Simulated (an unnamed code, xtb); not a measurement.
PBE against CCSD(T) for hydrogen cyanide, multiplicity 1. Each level is taken at its own relaxed geometries (xtb for GFN1-xTB; the unnamed code for the rest; where no basis is named, def2-TZVP; correlated levels with the program's default frozen cores; DFT functionals carry a dispersion term only where D3 is named; B3LYP without a tag has the VWN-RPA local term).

The structure compared is the lowest at CCSD(T) among those that both levels reach and that pass the checks made (modes over 15 cm⁻¹, clear bonding, no singlet with degenerate open orbitals and, where defined, T1 under 0.022 for singlets or 0.03 for open shells and <S²> within 0.1 of the pure value). Its geometry at CCSD(T):

```xyz
3

C     -0.0298    -0.0004    -0.0002
N      1.1294     0.0139     0.0094
H     -1.0996    -0.0136    -0.0091
```
Charge 0, spin multiplicity 1.

| quantity | GFN1-xTB | B3LYP/6-31G* | HF/STO-3G | HF | PBE | CAM-B3LYP | MP2 | CCSD(T) | PBE − CCSD(T) |
|---|---|---|---|---|---|---|---|---|---|
| lost C–H; formed N–H (bonds: 1 C–N, 1 H–N) (C∞v) above C#N (C∞v) (kcal/mol) | 21.2 | 16.6 | 19.3 | 10.6 | 15.3 | 13.5 | 18.5 | 15.5 | -0.2 |
| mean C–H bond (Å) | 1.064 | 1.070 | 1.070 | 1.058 | 1.076 | 1.067 | 1.067 | 1.070 | +0.006 |
| mean N–C bond (Å) | 1.144 | 1.157 | 1.153 | 1.124 | 1.158 | 1.141 | 1.166 | 1.159 | -0.001 |
| highest mode (cm⁻¹) | 3299 | 3481 | 3917 | 3612 | 3363 | 3462 | 3462 | 3430 | -67 |
| harmonic zero-point energy (kcal/mol) | 10.16 | 10.33 | 11.95 | 11.13 | 9.94 | 10.41 | 9.95 | 10.01 | -0.07 |

Energy differences are electronic, without zero-point terms. The ab initio and DFT runs are restricted. Only some starts were tried; other isomers or loose complexes may lie lower. Modes are matched by rank, not by symmetry. 

CCSD(T) is a level with limits of its own, so these are differences from it and not errors. Differences are taken before rounding.
Bonds are judged by distance (1.2 times the sum of covalent radii, 1.32 for bridging hydrogen, 1.5 where pieces are held stiffly; atoms across a flat four-ring of two O, N, S or halogen bridges, and doubly bridged s-block atoms, are not joined).
